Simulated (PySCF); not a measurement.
# C4H6OS (SMILES C#CCS(C)=O): levels of theory compared

We compute a comparison of 3 runs (PBE/6-31G*, SVWN5/6-31G*, CCSD(T)/6-31G*) of C4H6OS. The job is set up through a Python script.

The calculation is run with PySCF 2.14.0.

1 further run of the same task is left out (set aside as unsound or not needed).

## 1. The molecule

C4H6OS: 12 atoms, total charge 0, spin state singlet. SMILES: `C#CCS(C)=O`. The C5–H10 distance was set to 1.965 Å, away from the relaxed value. At this shape a bond of the SMILES string is far longer than usual.

Bond lengths: C1–C2 1.199 Å, C2–C3 1.441 Å, C3–S4 1.839 Å, S4–C5 1.800 Å, S4–O6 1.476 Å, C1–H7 1.064 Å, C3–H8 1.094 Å, C3–H9 1.094 Å, C5–H11 1.091 Å, C5–H12 1.090 Å. Some angles: C1–C2–C3 178.5°, C2–C3–S4 110.6°, C3–S4–C5 94.8°, C3–S4–O6 107.1°, C5–S4–O6 106.6°, C2–C1–H7 179.5°, C2–C3–H8 111.6°, C2–C3–H9 111.4°, S4–C3–H8 106.1°, S4–C3–H9 107.4°.

## 2. The energy at PBE/6-31G(d) (spherical functions) (run 1)

Contents of calc.py:

```python
from pyscf import gto, dft

mol = gto.M(
    atom='''
C    1.256838   2.758003  -1.228619
C    0.970138   1.794203  -0.575119
C    0.589738   0.649303   0.213281
S   -1.138362   0.824703   0.816981
C   -1.176662  -0.781897   1.628581
O   -1.121662   1.838603   1.889281
H    1.517138   3.615803  -1.802419
H    1.215138   0.549403   1.105581
H    0.639538  -0.273297  -0.372519
H   -1.050300  -2.217600   0.293500
H   -0.365262  -0.843097   2.355681
H   -2.136262  -0.840297   2.142081
''',
    max_memory=1860,
    spin=0,
    verbose=4,
    basis='6-31g*',
)

mf = dft.RKS(mol)
mf.xc = 'pbe'
mf.conv_tol = 1e-10
mf.grids.level = 5
mf.kernel()
if not mf.converged:
    mf = mf.newton().run(mf.mo_coeff, mf.mo_occ)

e_tot = mf.e_tot
print('E(%s) = %.9f' % ('PBE', e_tot))
```

Run with:

```console
$ OMP_NUM_THREADS=1 python calc.py
```

Log:

```text
PySCF version 2.14.0

[... 95 lines left out ...]
converged SCF energy = -628.719658073532
E(PBE) = -628.719658074
```

Wall time 47 s (1 thread of Intel Xeon Platinum 8259CL at 2.50GHz (Skylake/Cascade Lake), shared host); peak memory 0.53 GiB.

## 3. The energy at SVWN5/6-31G(d) (spherical functions) (run 2)

Contents of run.py:

```python
from pyscf import gto, dft

mol = gto.M(
    atom='''
C    1.256838   2.758003  -1.228619
C    0.970138   1.794203  -0.575119
C    0.589738   0.649303   0.213281
S   -1.138362   0.824703   0.816981
C   -1.176662  -0.781897   1.628581
O   -1.121662   1.838603   1.889281
H    1.517138   3.615803  -1.802419
H    1.215138   0.549403   1.105581
H    0.639538  -0.273297  -0.372519
H   -1.050300  -2.217600   0.293500
H   -0.365262  -0.843097   2.355681
H   -2.136262  -0.840297   2.142081
''',
    verbose=3,
    basis='6-31g*',
    max_memory=1860,
)

mf = dft.RKS(mol)
mf.xc = 'svwn'
mf.conv_tol = 1e-10
mf.grids.level = 5
mf.kernel()
if not mf.converged:
    mf = mf.newton().run(mf.mo_coeff, mf.mo_occ)

etot = mf.e_tot
print(f'total energy: {etot:.8f} hartree')
```

Run with:

```console
$ OMP_NUM_THREADS=1 python run.py
```

Log:

```text
converged SCF energy = -625.812568143192
total energy: -625.81256814 hartree
```

Wall time 26 s (1 thread of Intel Xeon Platinum 8259CL at 2.50GHz (Skylake/Cascade Lake), shared host); peak memory 0.36 GiB.

## 4. The energy at CCSD(T)/6-31G(d) (spherical functions) (run 3)

Contents of mol.xyz:

```xyz
12
C4H6OS
C      1.256838     2.758003    -1.228619
C      0.970138     1.794203    -0.575119
C      0.589738     0.649303     0.213281
S     -1.138362     0.824703     0.816981
C     -1.176662    -0.781897     1.628581
O     -1.121662     1.838603     1.889281
H      1.517138     3.615803    -1.802419
H      1.215138     0.549403     1.105581
H      0.639538    -0.273297    -0.372519
H     -1.050300    -2.217600     0.293500
H     -0.365262    -0.843097     2.355681
H     -2.136262    -0.840297     2.142081
```

Contents of run.py:

```python
from pyscf import gto, scf, cc

mol = gto.Mole()
mol.atom = 'mol.xyz'
mol.basis = '6-31g*'
mol.verbose = 3
mol.max_memory = 1860
mol.charge = 0
mol.build()

calc0 = scf.RHF(mol)
calc0.conv_tol = 1e-10
calc0.kernel()
if not calc0.converged:
    calc0 = calc0.newton().run(calc0.mo_coeff, calc0.mo_occ)

mycc = cc.CCSD(calc0, frozen=10)
mycc.kernel()
e_t = mycc.ccsd_t()
e_tot = mycc.e_tot + e_t
print('E = %.10f Eh' % e_tot)
```

Run with:

```console
$ OMP_NUM_THREADS=1 python run.py
```

Log:

```text
converged SCF energy = -627.049317470684
E(CCSD) = -627.933026144565  E_corr = -0.8837086738810528
CCSD(T) correction = -0.0355808086187548
E = -627.9686069532 Eh
```

It took 61 s on 1 thread of Intel Xeon Platinum 8259CL at 2.50GHz (Skylake/Cascade Lake), shared host; peak memory 0.7 GiB.

## 5. The series

| run | level | integration grid | frozen core orbitals | energy (Eh) | dipole moment (D) of the reference | HOMO energy (eV) | LUMO energy (eV) | wall time |
| --- | --- | --- | --- | --- | --- | --- | --- | --- |
| 1 | PBE/6-31G* (spherical functions) | 5 | – | -628.719658 | 2.45 | -5.41 | -3.33 | 47 s |
| 2 | SVWN5/6-31G* (spherical functions) | 5 | – | -625.812568 | 2.73 | -5.49 | -3.42 | 26 s |
| 3 | CCSD(T)/6-31G* (spherical functions) | – | 10 | -627.968607 | 3.25 | -10.06 | 1.17 | 61 s |

## 6. Results

```
                                           quantity          value
                                run 3: total energy  -627.96861 Eh
        run 3: dipole moment (Hartree–Fock density)         3.25 D
         run 3: HOMO energy (Hartree–Fock orbitals)      -10.06 eV
         run 3: LUMO energy (Hartree–Fock orbitals)        1.17 eV
       run 3: HOMO–LUMO gap (Hartree–Fock orbitals)       11.23 eV
run 3: correlation energy (10 core orbitals frozen)     -919.3 mEh
                              run 3: (T) correction     -35.58 mEh
                               run 3: T1 diagnostic          0.018
```

Totals of different functionals can't be ranked against each other. In runs 1, 2, 3 a closed-shell determinant meets a far-stretched bond, which it describes badly. All runs together took 2.2 min, the longest 61 s.
